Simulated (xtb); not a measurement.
xtb input:

```bash
xtb mol.xyz --gfn 2 --sp --chrg 0 --uhf 1
```
mol.xyz:
```
11

C      0.00514113    -0.00331061     1.49779011
C      0.00056548     0.02470296     0.18925168
H      0.01030878    -0.74888768     2.27760864
C     -0.00643171     1.31181270    -0.59526904
H     -0.00709440     2.18033142     0.06039938
H      0.87060517     1.36572641    -1.24685854
H     -0.88825279     1.35983653    -1.24083432
C      0.00198932    -1.24513478    -0.63655897
H      0.00711454    -2.13749620    -0.01263847
H     -0.88090288    -1.27691550    -1.28146295
H      0.88063626    -1.27101664    -1.28749636
```

### Question
What final total energy does it print?

### Answer
-12.00144 Eh (GFN2-xTB).
